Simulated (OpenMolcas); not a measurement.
# One shape, several levels: CH2ClNS (SMILES [H]/N=C(/S)Cl)

Aim: a comparison of 6 runs (HF/3-21G, PBE/6-31G, B3LYP/6-31G*, PBE0/def2-SVP, MP2/pcseg-1, SOS-MP2/Sadlej_pVTZ) of CH2ClNS. 

The calculation is run with OpenMolcas 26.06.

5 further runs of the same task are left out: 5 set aside as unsound or not needed.

## (1) The structure to begin with

The species is CH2ClNS (6 atoms), meant as a singlet with charge 0. As SMILES, `[H]/N=C(/S)Cl`. The shape is that of a GFN2-xTB optimisation. This is one conformer, not always the lowest.

Bond lengths: N1–C2 1.242 Å, C2–S3 1.742 Å, C2–Cl4 1.759 Å, N1–H5 1.012 Å, S3–H6 1.332 Å. Angles: N1–C2–S3 121.3°, N1–C2–Cl4 126.9°, S3–C2–Cl4 111.8°, C2–N1–H5 118.4°, C2–S3–H6 94.2°.

## (2) Energy and gradient at HF/3-21G (run 1)

calc.inp reads:

```
&GATEWAY
BasLib
$CurrDir
Coord
6
angstrom
N        0.677980       0.571010      -0.603920
C       -0.200560      -0.182590      -0.154740
S       -0.465740      -0.343390       1.559790
Cl      -1.303190      -1.190680      -1.083120
H        0.793900       0.630210      -1.607420
H        0.497610       0.515440       1.889420
Basis
3-21G
Group
NoSym
&SEWARD
&SCF
Thresholds
1e-10 1e-07 1e-07 1e-05
PrOrbitals
1 1
&ALASKA
```

The basis set 3-21G is read from a file made from the Basis Set Exchange's data (not shown).

Launch:

```bash
$ export MOLCAS_MEM=1860
$ pymolcas calc.inp > calc.log
```

What it wrote:

```text
--- Start Module: gateway ---
[...]
--- Stop Module: gateway /rc=_RC_ALL_IS_WELL_ ---
[...]
      Basis functions           48
[...]
--- Start Module: scf ---
[...]
       Convergence after  14 Iterations
[...]
::    Total SCF energy                               -945.7607604796
[...]
      Total spin, S                                     0.0000000000
[...]
      Total electronic charge=   48.000000
      Total            charge=   -0.000000
[...]
      Dipole Moment (debye):
      Origin of the operator (angstrom)=   -0.5484   -0.4808    0.0207
                   X=  9.1862E-01               Y=  7.8028E-01               Z= -5.7821E-01           Total=  1.3368E+00
      Quadrupole Moment (debye*angstrom):
[...]
--- Stop Module: scf /rc=_RC_ALL_IS_WELL_ ---
--- Start Module: alaska ---
[...]
 *              Molecular gradients               *
 **************************************************
  Irreducible representation: a
 ------------------------------------------------------------------------------------------
                              X                       Y                       Z
 ------------------------------------------------------------------------------------------
  N1                1.01533627707582E-02    9.26151268070718E-03    6.29483926501972E-03
  C2               -3.63470446646208E-02   -3.14109702150052E-02    1.42042416430594E-02
  S3                1.26579794183108E-02    9.61053310295945E-03   -3.61885767582528E-02
  CL4               1.95762026985093E-02    1.81224930806998E-02    2.14674253380682E-02
  H5               -1.70332787237548E-04   -2.08591288125226E-04   -6.97344844132530E-04
  H6               -5.87016743568602E-03   -5.37497736124193E-03   -5.08058464375960E-03
 ------------------------------------------------------------------------------------------
--- Stop Module: alaska /rc=_RC_ALL_IS_WELL_ ---
[...]
```

It took 2.5 s on 1 thread of Arm Neoverse V1, shared host; peak memory 0.38 GiB.

## (3) Energy and gradient at PBE/6-31G (run 2)

struct.xyz reads:

```xyz
6

N      0.677980     0.571010    -0.603920
C     -0.200560    -0.182590    -0.154740
S     -0.465740    -0.343390     1.559790
Cl    -1.303190    -1.190680    -1.083120
H      0.793900     0.630210    -1.607420
H      0.497610     0.515440     1.889420
```

calc.inp reads:

```
>>> EXPORT MOLCAS_PRINT=2

&GATEWAY
  BasLib = $CurrDir
  Coord = struct.xyz
  Basis = 6-31G
  Group = NoSym

&SEWARD
  GridInput
  Grid=UltraFine
  End of Grid

&SCF
  KSDFT = PBE
  Thresholds = 1e-10 1e-07 1e-07 1e-05
  PrOrbitals = 1 1

&ALASKA
```

The basis set 6-31G is read from a file made from the Basis Set Exchange's data (not shown).

Launch:

```bash
$ export MOLCAS_MEM=1860
$ pymolcas calc.inp > calc.log
```

What it wrote:

```text
--- Start Module: gateway ---
[...]
--- Stop Module: gateway /rc=_RC_ALL_IS_WELL_ ---
[...]
      Basis functions           48
[...]
--- Start Module: scf ---
[...]
       Convergence after  16 Iterations
[...]
::    Total KS-DFT energy                            -951.8405540884
[...]
      Total spin, S                                     0.0000000000
[...]
      Total electronic charge=   48.000000
      Total            charge=   -0.000000
[...]
      Dipole Moment (debye):
      Origin of the operator (angstrom)=   -0.5484   -0.4808    0.0207
                   X=  8.5798E-01               Y=  7.3422E-01               Z= -4.1149E-01           Total=  1.2019E+00
      Quadrupole Moment (debye*angstrom):
[...]
--- Stop Module: scf /rc=_RC_ALL_IS_WELL_ ---
[...]
--- Start Module: alaska ---
[...]
 *              Molecular gradients               *
 **************************************************
  Irreducible representation: a
 ------------------------------------------------------------------------------------------
                              X                       Y                       Z
 ------------------------------------------------------------------------------------------
  N1               -2.95642842522295E-02   -2.55032919656877E-02    1.06533103125985E-02
  C2               -2.73130801697263E-03   -2.70276912867740E-03   -6.32729427820378E-03
  S3                2.86994495671520E-02    2.37703797341187E-02   -3.42247724697273E-02
  CL4               2.67440664104051E-02    2.44636789141843E-02    2.25917443356671E-02
  H5               -3.62206037627155E-03   -2.57236603215538E-03    1.47778078814698E-02
  H6               -1.95258633320727E-02   -1.74556315218046E-02   -7.47079578179743E-03
 ------------------------------------------------------------------------------------------
--- Stop Module: alaska /rc=_RC_ALL_IS_WELL_ ---
[...]
```

It took 13 s on 1 thread of Arm Neoverse V1, shared host; peak memory 0.38 GiB.

## (4) Energy and gradient at B3LYP/6-31G(d) (spherical functions) (run 3)

mol.xyz reads:

```xyz
6

N      0.677980     0.571010    -0.603920
C     -0.200560    -0.182590    -0.154740
S     -0.465740    -0.343390     1.559790
Cl    -1.303190    -1.190680    -1.083120
H      0.793900     0.630210    -1.607420
H      0.497610     0.515440     1.889420
```

mol.inp reads:

```
* CH2ClNS Kohn-Sham DFT

&GATEWAY
 BasLib = $CurrDir
 Coord = mol.xyz
 Basis = 6-31Gs
 Group = NoSym

&SEWARD
 GridInput
 Grid=UltraFine
 End of Grid

&SCF
 KSDFT = B3LYP
 Thresholds = 1e-10 1e-07 1e-07 1e-05
 PrOrbitals = 1 1

&ALASKA
```

The basis set 6-31G* is read from a file made from the Basis Set Exchange's data (not shown).

Launch:

```bash
$ export MOLCAS_MEM=1860
$ pymolcas mol.inp > mol.log
```

What it wrote:

```text
--- Start Module: gateway ---
[...]
--- Stop Module: gateway /rc=_RC_ALL_IS_WELL_ ---
[...]
      Basis functions           68
[...]
--- Start Module: scf ---
[...]
       Convergence after  15 Iterations
[...]
::    Total KS-DFT energy                            -952.4142269265
[...]
      Total spin, S                                     0.0000000000
[...]
      Total electronic charge=   48.000000
      Total            charge=   -0.000000
[...]
      Dipole Moment (debye):
      Origin of the operator (angstrom)=   -0.5484   -0.4808    0.0207
                   X=  5.6632E-01               Y=  4.8510E-01               Z= -2.4962E-01           Total=  7.8636E-01
      Quadrupole Moment (debye*angstrom):
[...]
--- Stop Module: scf /rc=_RC_ALL_IS_WELL_ ---
[...]
--- Start Module: alaska ---
[...]
 *              Molecular gradients               *
 **************************************************
  Irreducible representation: a
 ------------------------------------------------------------------------------------------
                              X                       Y                       Z
 ------------------------------------------------------------------------------------------
  N1               -1.76013427803134E-02   -1.52323066364595E-02    4.72308876481797E-03
  C2                3.25184773912746E-05   -2.67188618372494E-05   -3.50143375336898E-04
  S3                1.30208731758561E-02    1.07877113050168E-02   -1.58207951798417E-02
  CL4               7.59656597584701E-03    6.98764698995724E-03    7.17473945851133E-03
  H5                3.34137231876230E-03    3.18541622675350E-03    6.22762502099672E-03
  H6               -6.38998716746064E-03   -5.70174902342524E-03   -1.95451468903562E-03
 ------------------------------------------------------------------------------------------
--- Stop Module: alaska /rc=_RC_ALL_IS_WELL_ ---
[...]
```

It took 20 s on 1 thread of Arm Neoverse V1, shared host; peak memory 0.41 GiB.

Runs 4 to 5 aren't shown in full; the table further down has their settings and results.

## (5) The energy at SOS-MP2/Sadlej_pVTZ (RICD fitting) (run 6)

run.inp reads:

```
&GATEWAY
 COORD
 6
 angstrom
 N        0.677980       0.571010      -0.603920
 C       -0.200560      -0.182590      -0.154740
 S       -0.465740      -0.343390       1.559790
 Cl      -1.303190      -1.190680      -1.083120
 H        0.793900       0.630210      -1.607420
 H        0.497610       0.515440       1.889420
 BASIS = Sadlej_pVTZ
 GROUP = NoSym
 RICD
 ACD

&SEWARD

&SCF
 PRORBITALS = 1 1

&MBPT2
 SOSMP2
 FROZEN = 12
```

Launch:

```bash
$ export MOLCAS_MEM=1860
$ pymolcas run.inp > run.log
```

What it wrote:

```text
--- Start Module: gateway ---
[...]
--- Stop Module: gateway /rc=_RC_ALL_IS_WELL_ ---
[...]
      Basis functions          130
[...]
--- Start Module: scf ---
[...]
       Convergence after  13 Iterations
[...]
::    Total SCF energy                               -950.5263973407
[...]
      Total spin, S                                     0.0000000000
[...]
      Total electronic charge=   48.000000
      Total            charge=   -0.000000
[...]
      Dipole Moment (debye):
      Origin of the operator (angstrom)=   -0.5484   -0.4808    0.0207
                   X=  3.2298E-01               Y=  2.7205E-01               Z= -2.3367E-01           Total=  4.8263E-01
      Quadrupole Moment (debye*angstrom):
[...]
--- Stop Module: scf /rc=_RC_ALL_IS_WELL_ ---
[...]
--- Start Module: mbpt2 ---
[...]
WARNING!
Default frozen orbitals as non valence orbitals is overwritten by user input.
Default values:  12
[...]
::    Total MBPT2 energy                             -951.0912467751
[...]
--- Stop Module: mbpt2 /rc=_RC_ALL_IS_WELL_ ---
[...]
```

Run time: 8.1 s. Hardware: 1 thread of Arm Neoverse V1, shared host; peak memory 0.26 GiB.

## (6) Overview of the runs

| run | level | integration grid | SCF convergence threshold | energy (Eh) | dipole moment (D) of the reference | HOMO energy (eV) | LUMO energy (eV) | wall time |
| --- | --- | --- | --- | --- | --- | --- | --- | --- |
| 1 | HF/3-21G | – | 1e-10 | -945.760760 | 1.34 | -10.53 | 3.98 | 2.5 s |
| 2 | PBE/6-31G | UltraFine | 1e-10 | -951.840554 | 1.20 | -6.49 | -1.39 | 13 s |
| 3 | B3LYP/6-31G* (spherical functions) | UltraFine | 1e-10 | -952.414227 | 0.79 | -7.32 | -0.48 | 20 s |
| 4 | PBE0/def2-SVP | UltraFine | 1e-10 | -951.697016 | 0.70 | -7.56 | -0.26 | 21 s |
| 5 | MP2/pcseg-1 | – | – | -950.953295 | 0.60 | -10.50 | 3.53 | 9.3 s |
| 6 | SOS-MP2/Sadlej_pVTZ (RICD fitting) | – | – | -951.091247 | 0.48 | -10.46 | 1.04 | 8.1 s |

## (7) Results

```
                                           quantity          value
                                run 6: total energy  -951.09125 Eh
          run 6: dipole moment (mean-field density)         0.48 D
         run 6: HOMO energy (Hartree–Fock orbitals)      -10.46 eV
         run 6: LUMO energy (Hartree–Fock orbitals)        1.04 eV
       run 6: HOMO–LUMO gap (Hartree–Fock orbitals)       11.50 eV
run 6: correlation energy (12 core orbitals frozen)     -564.8 mEh
```

**Reading.** Over runs 1, 2, 3, 4 the dipole moment (its size) runs from 0.70 D (PBE0/def2-SVP) to 1.34 D (HF/3-21G). The two ends differ in method and basis. Over runs 1, 2, 3, 4 the HOMO–LUMO gap runs from 5.10 eV (PBE/6-31G) to 14.51 eV (HF/3-21G). Totals of different functionals can't be ranked against each other. All runs together took 74 s, the longest 21 s.
